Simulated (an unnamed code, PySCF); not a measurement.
**C2H6N (SMILES C[N]C, multiplicity 2): values from several kinds of calculation**

```tsv
quantity	value	level	conditions
dipole moment	1.79 D	CAM-B3LYP/def2-TZVPD, PySCF	[1]
dipole moment	1.71 D	PBE/def2-TZVPD, PySCF	[2]
dipole moment	1.72 D	r2SCAN/def2-TZVPD, PySCF	[2]
mean static polarisability	36.7 bohr³	CAM-B3LYP/def2-TZVPD, PySCF	[1]
mean static polarisability	39.3 bohr³	PBE/def2-TZVPD, PySCF	[2]
mean static polarisability	37.5 bohr³	r2SCAN/def2-TZVPD, PySCF	[2]
atomisation energy	769.1 kcal/mol	CCSD(T)/CBS(cc-pVTZ,cc-pVQZ) + [CCSDT(Q) - CCSD(T)]/cc-pVDZ + core + X2C, the unnamed code	[3]
```

[1] gas phase, geometry PBE0-D3(BJ)/def2-TZVP. [2] gas phase, geometry ωB97X-D3(BJ)/def2-TZVP. [3] electronic, to ground-state atoms. No spin-orbit coupling.

Each value carries the errors of the level beside it; levels differ from row to row.

The unnamed code is a program for electronic structure.
